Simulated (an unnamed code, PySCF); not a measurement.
System: 2,3,3,3-tetrafluoropropene, C3H2F4, charge 0, multiplicity 1. SMILES: C(=C)(F)C(F)(F)F
Structure (B3LYP-D3(BJ)/def2-TZVP (unnamed code) minimum search):
```xyz
9

C      1.8358     0.7748    -0.3567
C      0.8867    -0.1272    -0.2203
F      1.1013    -1.4392    -0.3963
C     -0.5516     0.1397     0.1428
F     -0.7729     1.4505     0.3203
F     -0.8889    -0.4962     1.2785
F     -1.3818    -0.2951    -0.8212
H      1.6153     1.8191    -0.2050
H      2.8402     0.4775    -0.6210
```
Charge 0, spin multiplicity 1.


Quantity: enthalpy of formation at 298 K (from the atomisation energy, B3LYP-D3(BJ)/def2-TZVP harmonic zero-point and thermal terms from PySCF, and the atoms' enthalpies of formation in the G2/97 table; no spin-orbit terms, and no core term in the frozen-core levels), in kcal/mol. Correlated levels leave the core frozen unless marked. Open shells are spin-unrestricted. Spin-orbit coupling is left out. No relativistic terms. The coupled-cluster limit lacks core correlation, which all-electron functionals hold. CBS marks a two-point X^-3 extrapolation of the correlation energy; Hartree-Fock from the larger set.

```
level                                        program  enthalpy of formation at 298 K (kcal/mol)
------------------------------------  --------------  -----------------------------------------
HF/cc-pVTZ                                   unnamed                                       87.5
PBE/def2-TZVPD                               unnamed                                     -233.9
PBE-D3(BJ)/def2-TZVPD                unnamed + dftd3                                     -237.5
CAM-B3LYP-D3(BJ)/def2-TZVPD          unnamed + dftd3                                     -198.7
LC-wPBE-D4/def2-TZVPD                unnamed + dftd4                                     -205.7
B2PLYP-D3(BJ)/def2-TZVPD             unnamed + dftd3                                     -185.7
MP2/CBS(cc-pVTZ,cc-pVQZ)                     unnamed                                     -231.0
RI-MP2/aug-cc-pVTZ                           unnamed                                     -211.8
RI-MP2/cc-pVTZ                               unnamed                                     -205.2
SCS-MP2/6-31G*                               unnamed                                     -146.9
SCS-MP2/aug-cc-pVQZ                          unnamed                                     -202.2
SCS-MP2/cc-pVQZ                              unnamed                                     -198.4
CCSD/CBS(cc-pVTZ,cc-pVQZ)                    unnamed                                     -169.7
CCSD(T)/cc-pVTZ                              unnamed                                     -167.6
CCSD(T)/CBS(aug-cc-pVTZ,aug-cc-pVQZ)         unnamed                                     -194.2
```
